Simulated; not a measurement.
**NiBr: from a trial structure to a relaxed crystal**

Level of theory: DFT PBE, scalar-relativistic, plane waves, PAW. Cutoff 420 eV, Γ-centred k mesh, Gaussian smearing, collinear spin, first started from parallel moments.

NiBr was placed on the rock salt structure type (Fm-3m, No. 225), with Ni in place of Na, Br in place of Cl, at a guessed volume.

```xyz
2
Lattice="0.0000 2.7142 2.7142 2.7142 0.0000 2.7142 2.7142 2.7142 0.0000" Properties=species:S:1:pos:R:3 pbc="T T T"
Ni    0.0000    0.0000    0.0000
Br    2.7142    2.7142    2.7142
```

Cell and atoms relax at zero pressure; the relaxation can't lower the symmetry of the start. After a coarse first stage the cell is made exact in the group found at 0.06 Å.

Energies over the elements count from the elements' standard structures at the same level, with no empirical corrections.

(1) Which crystal results?

(2) What are its volume, energy, gap and moment?

## Answers

(1) It keeps Fm-3m (No. 225). The result has the rock salt structure. Conventional cell: a = 5.249 Å. Around Ni lie 6 Br at 2.62 Å; around Br lie 6 Ni at 2.62 Å.

```xyz
2
Lattice="0.0000 2.6247 2.6247 2.6247 0.0000 2.6247 2.6247 2.6247 0.0000" Properties=species:S:1:pos:R:3 pbc="T T T"
Ni    0.0000    0.0000    0.0000
Br    2.6247    2.6247    2.6247
```

(2) The volume per atom is 18.08 Å³, the density is 6.36 g/cm³ and the energy over the elements is 0.23 eV/atom. The gap on the 18×18×18 mesh is 0 eV (a metal), the net moment per atom is 0.50 μB and the largest site moment is 0.88 μB.

The final run used a 18×18×18 mesh on its 2-atom cell and 0.10 eV smearing. The k mesh leaves about 4 meV/atom of noise in metals. Symmetry constrained the relaxation, so the result can be a saddle point. The steps took roughly 90 core-seconds in all.

Cost: 3 runs of about 1.4 core-minutes in all, on Arm Neoverse V1 (shared hosts).